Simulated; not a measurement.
Results of LDA (PAW) for fcc Ir.

Numerical settings: plane-wave cutoff 520 eV, 18×18×18 k mesh, Fermi–Dirac smearing 0.1 eV, perturbation theory, force constants from a 6×6×6 q mesh, no spin polarisation, scalar-relativistic PAW data made under PBE.

Quasi-harmonic lattice constant against temperature at zero pressure (zero-point motion included); the last value is withheld.

```
T (K)  lattice constant (Å)
-----  --------------------
300                  3.8181
400                  3.8204
500                  3.8229
600                  3.8254
700                  3.8280
800                       ?
```

### Question
Fit a straight line to the rows shown and predict the value at 800 K, and give the mean linear expansion coefficient over the rows shown.

### Answer
Means: 500 K and 3.82296 Å. Σ(T − T̄)(y − ȳ) = 2.4800 and Σ(T − T̄)² = 100000, so the slope is 2.48e-05 Å/K. Divided by the mean, α = 6.5 × 10⁻⁶/K. At 800 K: 3.82296 + (2.48e-05) × 300 = 3.8304 Å. The run gives 3.8306 Å.

At 300 K the run's own coefficient is 6.1 × 10⁻⁶/K.

Anharmonicity beyond the change of volume is left out.

The program is an electronic-structure code.
